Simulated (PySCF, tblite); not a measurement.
**C3H7F3OS, a complex of two parts: infrared bands, NMR shifts, interaction energy and core binding energies**

What infrared bands, NMR shifts, interaction energy and core binding energies should one expect for `OCC(F)(F)F` with `CS`?

Computed with tblite 0.8.0 and PySCF 2.14.0; each step states its level. No surroundings beyond the atoms listed, unless a continuum is named. Atoms count from 0, parts from 1.

## 1. Starting point

15 atoms, charge 0, multiplicity 1; geometry: rigid parts in contact. Parts: 1 = atoms 0–8, `OCC(F)(F)F`, charge 0; 2 = atoms 9–14, `CS`, charge 0.

## 2. Docking the parts with GFN2-xTB

The job: settings as JSON, then the geometry in Å.

```
{"job": {"kind": "dock", "xc": "GFN2-xTB", "basis": "xTB"}, "charge": 0, "multiplicity": 1, "parts": [{"atoms": "0-8", "charge": 0, "multiplicity": 1}, {"atoms": "9-14", "charge": 0, "multiplicity": 1}]}
O     -1.548436     0.437341     0.179404
C     -0.524113    -0.501157     0.100984
C      0.856101     0.160438     0.046180
F      1.160385     0.839142     1.153562
F      1.827409    -0.742297    -0.144960
F      0.927088     1.033018    -0.975451
H     -1.513096     1.035188    -0.578967
H     -0.607839    -1.147905    -0.784788
H     -0.577499    -1.113769     1.004036
C     -3.368591     2.649454     1.625201
S     -3.604689     3.270572    -0.070733
H     -2.996081     3.448734     2.258230
H     -2.682102     1.808540     1.615776
H     -4.345408     2.327112     1.970541
H     -2.329471     3.584475    -0.287895
```

With the program's defaults for keys left out, this is: GFN2-xTB search for minima from random contacts, gas phase.

Launch:

```
$ OMP_NUM_THREADS=1 python cluster_run.py task.json out
```

This one command runs all jobs of the session in turn.

The log of the run:

```text
step      E/eV     max force
  0    -856.81811    0.120
  1    -856.81871    0.090
  2    -856.81972    0.084
  3    -856.82056    0.091
  4    -856.82152    0.087
  5    -856.82228    0.071
  6    -856.82317    0.081
  7    -856.82420    0.085
  8    -856.82525    0.103
  9    -856.82609    0.098
 10    -856.82676    0.069
 11    -856.82737    0.055
 12    -856.82798    0.068
 13    -856.82860    0.081
 14    -856.82923    0.087
 15    -856.82993    0.089
 16    -856.83070    0.084
 17    -856.83151    0.074
 18    -856.83234    0.060
 19    -856.83313    0.064
 20    -856.83377    0.067
 21    -856.83419    0.047
 22    -856.83446    0.046
 23    -856.83467    0.050
 24    -856.83488    0.042
 25    -856.83531    0.070
 26    -856.83578    0.089
 27    -856.83656    0.087
 28    -856.83761    0.084
 29    -856.83921    0.108
 30    -856.84149    0.189
 31    -856.84488    0.287
 32    -856.84938    0.239
 33    -856.85250    0.110
 34    -856.85034    0.468
 35    -856.85598    0.139
 36    -856.85758    0.081
 37    -856.86117    0.149
 38    -856.86224    0.120
 39    -856.86460    0.145
 40    -856.86684    0.087
 41    -856.86859    0.141
 42    -856.87175    0.107
 43    -856.87410    0.114
 44    -856.87802    0.178
 45    -856.88150    0.136
 46    -856.88382    0.128
 47    -856.87543    0.415
 48    -856.88795    0.150
 49    -856.89007    0.119
 50    -856.89518    0.169
 51    -856.89808    0.094
 52    -856.90154    0.068
 53    -856.90258    0.067
 54    -856.90317    0.060
 55    -856.90352    0.077
 56    -856.90400    0.063
 57    -856.90482    0.065
 58    -856.90527    0.067
 59    -856.90568    0.079
 60    -856.90613    0.060
 61    -856.90676    0.055
 62    -856.90746    0.061
 63    -856.90813    0.059
 64    -856.90880    0.074
 65    -856.90958    0.064
 66    -856.91042    0.088
 67    -856.91127    0.096
 68    -856.91225    0.093
 69    -856.91340    0.092
 70    -856.91449    0.059
 71    -856.91523    0.057
 72    -856.91564    0.047
 73    -856.91594    0.047
 74    -856.91617    0.043
 75    -856.91638    0.036
 76    -856.91656    0.032
 77    -856.91676    0.032
 78    -856.91690    0.029
 79    -856.91710    0.028
 80    -856.91730    0.033
 81    -856.91757    0.046
 82    -856.91793    0.063
 83    -856.91840    0.071
 84    -856.91899    0.070
 85    -856.91969    0.071
 86    -856.92045    0.073
 87    -856.92114    0.067
 88    -856.92170    0.054
 89    -856.92213    0.055
 90    -856.92248    0.054
 91    -856.92285    0.049
 92    -856.92336    0.062
 93    -856.92402    0.075
 94    -856.92479    0.073
 95    -856.92565    0.058
 96    -856.92671    0.063
 97    -856.92711    0.057
 98    -856.92731    0.054
 99    -856.92771    0.040
100    -856.92786    0.035
101    -856.92803    0.021
102    -856.92812    0.020
103    -856.92821    0.022
104    -856.92827    0.022
105    -856.92834    0.023
106    -856.92843    0.020
107    -856.92853    0.022
108    -856.92864    0.022
109    -856.92875    0.024
110    -856.92887    0.029
111    -856.92903    0.037
112    -856.92927    0.045
113    -856.92959    0.051
114    -856.92995    0.062
115    -856.93035    0.058
116    -856.93080    0.050
117    -856.93131    0.051
118    -856.93162    0.095
119    -856.93219    0.063
120    -856.93258    0.050
121    -856.93328    0.063
122    -856.93349    0.037
123    -856.93375    0.030
124    -856.93392    0.028
125    -856.93401    0.020
126    -856.93409    0.021
127    -856.93415    0.022
128    -856.93420    0.021
129    -856.93428    0.021
130    -856.93445    0.031
131    -856.93473    0.043
132    -856.93516    0.053
133    -856.93573    0.058
134    -856.93634    0.087
135    -856.93701    0.104
136    -856.93800    0.086
137    -856.93877    0.038
138    -856.93936    0.056
139    -856.93983    0.052
140    -856.94031    0.060
141    -856.94099    0.075
142    -856.94166    0.056
143    -856.93947    0.172
144    -856.94201    0.068
145    -856.94173    0.117
146    -856.94248    0.032
147    -856.94267    0.033
148    -856.94293    0.046
149    -856.94319    0.033
150    -856.94341    0.021
151    -856.94347    0.021
152    -856.94359    0.023
153    -856.94369    0.019
154    -856.94378    0.016
155    -856.94385    0.018
156    -856.94389    0.026
157    -856.94394    0.023
158    -856.94399    0.021
159    -856.94404    0.016
160    -856.94407    0.014

distinct minima (kcal/mol above the one taken): 0.00 1.35 2.34 3.06
by PBE0-D3(BJ)/def2-SVP single points: 0.00 2.74 4.02 5.19
binding energy -5.011 kcal/mol
```

The steps of the relaxation:

```
step  energy from step 0 (eV)  largest force (eV/Å)
   0                   0.0000                0.1201
   6                  -0.0051                0.0811
  12                  -0.0099                0.0677
  18                  -0.0142                0.0597
  24                  -0.0168                0.0422
  30                  -0.0234                0.1886
  36                  -0.0395                0.0808
  42                  -0.0536                0.1069
  48                  -0.0698                0.1500
  54                  -0.0851                0.0604
  60                  -0.0880                0.0604
  66                  -0.0923                0.0871
  72                  -0.0975                0.0463
  78                  -0.0988                0.0294
  84                  -0.1009                0.0700
  90                  -0.1044                0.0531
  96                  -0.1086                0.0631
 102                  -0.1100                0.0199
 108                  -0.1105                0.0220
 114                  -0.1118                0.0616
 120                  -0.1145                0.0506
 126                  -0.1160                0.0210
 132                  -0.1170                0.0534
 138                  -0.1212                0.0561
 144                  -0.1239                0.0677
 150                  -0.1253                0.0208
 156                  -0.1258                0.0267
 160                  -0.1260                0.0140
```

Distances of close pairs at the start and the end, largest changes first:

```
   bond  before (Å)  after (Å)  change (Å)
  O0–H6       0.966      0.977      +0.011
  O0–C1       1.391      1.387      -0.004
  C1–C2       1.532      1.534      +0.002
  C1–H7       1.100      1.099      -0.001
  C1–H8       1.093      1.094      +0.001
  C2–F3       1.334      1.335      +0.001
  C2–F5       1.345      1.346      +0.001
S10–H14       1.331      1.332      +0.001
```

Contacts between the parts in the structure taken on (a selection, picked against the atoms' radii; other short pairs can be missing):

```
   atoms  distance (Å)  kind (by distance and angle)  angle (°)
H6···S10          2.25                 hydrogen bond        175
```

Minima and a leading contact of each: 0.00 kcal/mol, H6···S10 2.25 Å (hydrogen bond); 1.35 kcal/mol, H8···S10 2.57 Å (weak hydrogen bond); 2.34 kcal/mol, H12···O0 2.37 Å (weak hydrogen bond); 3.06 kcal/mol, H13···O0 2.50 Å (weak hydrogen bond).

## 3. Harmonic vibrations: GFN2-xTB

The job: settings as JSON, then the geometry in Å.

```
{"job": {"kind": "ir", "xc": "GFN2-xTB", "basis": "xTB"}, "charge": 0, "multiplicity": 1, "parts": [{"atoms": "0-8", "charge": 0, "multiplicity": 1}, {"atoms": "9-14", "charge": 0, "multiplicity": 1}]}
O     -1.516778    -0.322967     0.764092
C     -0.431768    -0.630221    -0.044008
C      0.720950     0.367200     0.124928
F      1.198018     0.410608     1.371111
F      1.748253     0.065485    -0.682026
F      0.348446     1.623926    -0.183037
H     -1.987996     0.459361     0.417392
H     -0.684420    -0.654655    -1.112933
H     -0.058280    -1.610688     0.264622
C     -3.399228     2.934595     1.447730
S     -2.983735     2.368340    -0.233862
H     -3.380106     4.019116     1.475966
H     -2.698268     2.511754     2.160274
H     -4.402343     2.574281     1.651512
H     -1.799085     2.972752    -0.310641
```

Method: GFN2-xTB harmonic vibrations, gas phase.

The log of the run:

```text
mode    cm-1     km/mol
  1      12.7      3.99
  2      18.3      4.16
  3      41.4      3.92
  4      70.4      0.30
  5      78.2     11.29
  6     105.9      2.62
  7     161.0      2.89
  8     197.6      2.45
  9     311.6     20.39
 10     325.3     40.57
 11     386.7     10.31
 12     466.4     22.46
 13     493.0      9.51
 14     519.4    103.09
 15     601.5     47.91
 16     725.2      1.74
 17     782.8      7.24
 18     794.1     18.00
 19     913.6     51.95
 20     956.5      0.25
 21    1029.9     17.10
 22    1064.5    171.04
 23    1086.3    326.09
 24    1125.7    117.69
 25    1174.6    101.97
 26    1194.3    102.52
 27    1303.5     18.31
 28    1321.1      0.73
 29    1338.0     46.66
 30    1429.7      3.56
 31    1443.1      6.48
 32    1448.7      7.67
 33    2441.0    100.12
 34    2908.3     23.87
 35    2985.8     10.39
 36    3039.5      1.78
 37    3049.3      4.05
 38    3065.5      2.69
 39    3247.2    521.35
```

The strongest bands and the atoms that carry them:

```
cm⁻¹  km/mol                               atoms
 519   103.1                             H6 81 %
1064   171.0                    C2 50 %, H8 14 %
1086   326.1                    C2 60 %, F4 14 %
1126   117.7                    C1 44 %, O0 36 %
1194   102.5  C2 29 %, H7 23 %, H8 19 %, H6 15 %
3247   521.4                             H6 94 %
```

Strongest bands of the parts alone (cm⁻¹, km/mol): part 1: 1059 (138), 1088 (368), 1187 (152); part 2: 231 (30), 1030 (17), 2438 (140).

On forming the cluster at 298.15 K and 1 atm (harmonic, kcal/mol): zero-point energy +0.63, all enthalpy terms beyond the electronic energy +1.11, −TΔS +9.63.

## 4. Nuclear shieldings: PBE0/pcSseg-1

The job, as its differences from that of step 3:

```diff
@@ -1,2 +1,2 @@
-{"job": {"kind": "ir", "xc": "GFN2-xTB", "basis": "xTB"}, "charge": 0, "multiplicity": 1, "parts": [{"atoms": "0-8", "charge": 0, "multiplicity": 1}, {"atoms": "9-14", "charge": 0, "multiplicity": 1}]}
+{"job": {"kind": "nmr", "xc": "PBE0", "basis": "pcSseg-1"}, "charge": 0, "multiplicity": 1, "parts": [{"atoms": "0-8", "charge": 0, "multiplicity": 1}, {"atoms": "9-14", "charge": 0, "multiplicity": 1}]}
 O     -1.516778    -0.322967     0.764092
```

Level: GIAO PBE0/pcSseg-1 NMR shielding, non-relativistic, gas phase.

The log of the run:

```text
coarse grid: 13568 points
cycle   1  E = -890.5194384695  dE =  9.455e-01  |g| = 1.035e+00  |ddm| = 3.203e+00
cycle   2  E = -890.3103786196  dE =  2.091e-01  |g| = 1.562e+00  |ddm| = 1.423e+00
cycle   3  E = -890.7007910139  dE = -3.904e-01  |g| = 6.960e-02  |ddm| = 9.014e-01
cycle   4  E = -890.7015264477  dE = -7.354e-04  |g| = 4.178e-02  |ddm| = 8.451e-02
cycle   5  E = -890.7018533182  dE = -3.269e-04  |g| = 9.632e-03  |ddm| = 3.210e-02
cycle   6  E = -890.7018670012  dE = -1.368e-05  |g| = 3.026e-03  |ddm| = 7.243e-03
cycle   7  E = -890.7018684914  dE = -1.490e-06  |g| = 4.521e-04  |ddm| = 2.317e-03
final grid: 129000 points
cycle   8  E = -890.7796066233  dE = -4.598e-05  |g| = 1.025e-02  |ddm| = 2.340e-02
cycle   9  E = -890.7795906317  dE =  1.599e-05  |g| = 1.392e-02  |ddm| = 1.477e-02
cycle  10  E = -890.7796274061  dE = -3.677e-05  |g| = 8.458e-04  |ddm| = 8.396e-03
cycle  11  E = -890.7796275261  dE = -1.200e-07  |g| = 2.551e-04  |ddm| = 7.947e-04
cycle  12  E = -890.7796275383  dE = -1.219e-08  |g| = 7.696e-05  |ddm| = 2.416e-04
cycle  13  E = -890.7796275395  dE = -1.265e-09  |g| = 1.834e-05  |ddm| = 6.799e-05
cycle  14  E = -890.7796275396  dE = -6.457e-11  |g| = 4.299e-06  |ddm| = 1.410e-05
converged SCF energy = -890.7796275396

GIAO shielding tensors (ppm)
atom      isotropic    diamagn.    paramagn.     s11        s22        s33       span
  0 O      316.667     389.248     -72.581    278.760    306.374    364.866     86.106
  1 C      120.382     246.014    -125.632     95.216    116.570    149.360     54.144
  2 C       52.342     242.755    -190.413     46.740     53.868     56.417      9.677
  3 F      264.302     473.734    -209.432    178.446    268.320    346.140    167.694
  4 F      265.502     473.786    -208.284    179.420    272.233    344.854    165.434
  5 F      267.781     476.476    -208.696    187.939    263.978    351.426    163.487
  6 H       26.944      30.368      -3.424     14.201     18.948     47.683     33.483
  7 H       27.566      30.240      -2.674     23.443     27.448     31.807      8.364
  8 H       27.581      28.793      -1.212     23.057     27.521     32.166      9.109
  9 C      175.482     249.356     -73.874    167.412    168.802    190.231     22.819
 10 S      649.601    1059.517    -409.916    548.238    565.603    834.962    286.724
 11 H       29.493      26.005       3.488     23.506     27.117     37.857     14.350
 12 H       29.381      31.157      -1.776     22.643     29.281     36.220     13.577
 13 H       29.981      27.401       2.580     25.242     26.800     37.901     12.659
 14 H       29.818      33.097      -3.279     24.176     26.015     39.263     15.087

== part 1 alone, relaxed ==
coarse grid: 8376 points
cycle   1  E = -452.0510987543  dE =  9.440e-01  |g| = 1.017e+00  |ddm| = 2.485e+00
cycle   2  E = -451.8509640803  dE =  2.001e-01  |g| = 1.535e+00  |ddm| = 1.267e+00
cycle   3  E = -452.2231105875  dE = -3.721e-01  |g| = 5.265e-02  |ddm| = 7.961e-01
cycle   4  E = -452.2234639850  dE = -3.534e-04  |g| = 3.246e-02  |ddm| = 5.091e-02
cycle   5  E = -452.2236646723  dE = -2.007e-04  |g| = 7.414e-03  |ddm| = 2.184e-02
cycle   6  E = -452.2236723751  dE = -7.703e-06  |g| = 2.411e-03  |ddm| = 4.536e-03
final grid: 84552 points
cycle   7  E = -452.2873185561  dE = -3.386e-05  |g| = 9.057e-03  |ddm| = 1.617e-02
cycle   8  E = -452.2873035761  dE =  1.498e-05  |g| = 1.323e-02  |ddm| = 1.159e-02
cycle   9  E = -452.2873323408  dE = -2.876e-05  |g| = 4.051e-04  |ddm| = 6.908e-03
cycle  10  E = -452.2873323661  dE = -2.534e-08  |g| = 1.922e-04  |ddm| = 4.088e-04
cycle  11  E = -452.2873323734  dE = -7.231e-09  |g| = 5.027e-05  |ddm| = 1.402e-04
cycle  12  E = -452.2873323737  dE = -3.391e-10  |g| = 1.488e-05  |ddm| = 3.074e-05
converged SCF energy = -452.2873323737

GIAO shielding tensors (ppm)
atom      isotropic    diamagn.    paramagn.     s11        s22        s33       span
  0 O      322.317     386.594     -64.277    290.059    302.892    373.998     83.939
  1 C      119.083     244.410    -125.327     97.409    112.388    147.450     50.041
  2 C       53.183     241.206    -188.024     49.487     53.821     56.240      6.753
  3 F      264.671     472.736    -208.065    180.852    266.612    346.548    165.696
  4 F      265.448     472.316    -206.867    180.138    271.994    344.213    164.075
  5 F      269.991     474.236    -204.245    179.640    276.811    353.523    173.883
  6 H       30.626      31.201      -0.575     21.283     28.577     42.017     20.734
  7 H       27.493      28.580      -1.087     23.023     27.625     31.832      8.809
  8 H       27.512      27.705      -0.193     23.793     27.378     31.364      7.571

== part 2 alone, relaxed ==
coarse grid: 5192 points
cycle   1  E = -438.4565525221  dE = -1.961e-02  |g| = 1.923e-01  |ddm| = 2.003e+00
cycle   2  E = -438.4605590844  dE = -4.007e-03  |g| = 1.709e-01  |ddm| = 4.339e-01
cycle   3  E = -438.4683225811  dE = -7.763e-03  |g| = 2.476e-02  |ddm| = 1.863e-01
cycle   4  E = -438.4684507218  dE = -1.281e-04  |g| = 1.132e-02  |ddm| = 3.317e-02
cycle   5  E = -438.4684827266  dE = -3.200e-05  |g| = 1.983e-03  |ddm| = 1.251e-02
cycle   6  E = -438.4684835465  dE = -8.199e-07  |g| = 3.857e-04  |ddm| = 1.998e-03
final grid: 44448 points
cycle   7  E = -438.4824086715  dE = -8.918e-06  |g| = 5.572e-03  |ddm| = 1.377e-02
cycle   8  E = -438.4824041451  dE =  4.526e-06  |g| = 6.914e-03  |ddm| = 9.319e-03
cycle   9  E = -438.4824160359  dE = -1.189e-05  |g| = 3.008e-04  |ddm| = 5.504e-03
cycle  10  E = -438.4824160601  dE = -2.413e-08  |g| = 4.754e-05  |ddm| = 3.588e-04
cycle  11  E = -438.4824160606  dE = -5.483e-10  |g| = 1.492e-05  |ddm| = 6.994e-05
converged SCF energy = -438.4824160606

GIAO shielding tensors (ppm)
atom      isotropic    diamagn.    paramagn.     s11        s22        s33       span
  0 C      175.016     250.030     -75.014    167.812    167.845    189.391     21.579
  1 S      649.707    1055.030    -405.323    529.950    553.040    866.130    336.180
  2 H       29.472      30.071      -0.599     23.405     27.733     37.277     13.872
  3 H       29.484      30.077      -0.593     23.446     27.727     37.278     13.832
  4 H       30.054      29.641       0.413     25.420     27.317     37.425     12.005
  5 H       30.410      29.763       0.646     22.732     28.254     40.243     17.511
```

Run time: 51 s. Hardware: 1 thread of Arm Neoverse N1, shared host; peak memory 0.81 GiB.

The references, computed at this level on geometries of the same kind, shield at (ppm): $^{1}$H TMS 31.72, $^{13}$C TMS 186.9, $^{19}$F CFCl3 170.9, $^{17}$O H2O 336.1, $^{33}$S CS2 504. Their shielding less the atom's gives the shift. The references are single molecules in the gas phase, so shifts against H2O, NH3, PH3, H3PO4 or CFCl3 are not on the usual liquid scales and can be off by tens of ppm.

```
atoms                          environment  σ (ppm)  δ (ppm)
   C2              carbon bonded to C, 3 F     52.3    134.6
   C1           carbon bonded to C, O, 2 H    120.4     66.5
   C9              carbon bonded to S, 3 H    175.5     11.4
   H6    hydrogen on an oxygen bonded to C    26.94     4.77
   H7  hydrogen on a carbon bonded to C, O    27.57     4.15
   H8  hydrogen on a carbon bonded to C, O    27.58     4.14
  H12     hydrogen on a carbon bonded to S    29.38     2.34
  H11     hydrogen on a carbon bonded to S    29.49     2.22
  H14     hydrogen on a sulfur bonded to C    29.82     1.90
  H13     hydrogen on a carbon bonded to S    29.98     1.74
   O0                oxygen bonded to C, H    316.7     19.4
   F3                 fluorine bonded to C    264.3    -93.4
   F4                 fluorine bonded to C    265.5    -94.6
   F5                 fluorine bonded to C    267.8    -96.8
  S10                sulfur bonded to C, H      650     -146
```

The run also stored atomic charges by several schemes (e):

```
atoms  Mulliken    IAO  Hirshfeld  ESP fit
   O0     -0.46  -0.55      -0.24    -0.59
   C1      0.03  -0.09      -0.02    -0.08
   C2      0.72   0.79       0.25     0.58
   F3     -0.26  -0.28      -0.10    -0.19
   F4     -0.27  -0.29      -0.10    -0.23
   F5     -0.29  -0.30      -0.10    -0.20
   C9     -0.39  -0.50      -0.11    -0.28
  S10     -0.22  -0.03       0.01    -0.32
```

Mayer bond orders: O0–C1 1.00, C1–C2 0.98, C2–F3 1.02, C2–F4 1.00, C2–F5 0.97, C9–S10 1.00.

Against the parts alone, each relaxed by itself:

```
atom  σ alone (ppm)  σ in the cluster  shift on binding (ppm)
  O0         322.32            316.67                   +5.65
  F5         269.99            267.78                   +2.21
  C1         119.08            120.38                   -1.30
  C2          53.18             52.34                   +0.84
  C9         175.02            175.48                   -0.47
  H6          30.63             26.94                   +3.68
 H14          30.41             29.82                   +0.59
 H12          29.48             29.38                   +0.10
 H13          30.05             29.98                   +0.07
```

(Continued in part 2 of 3.)
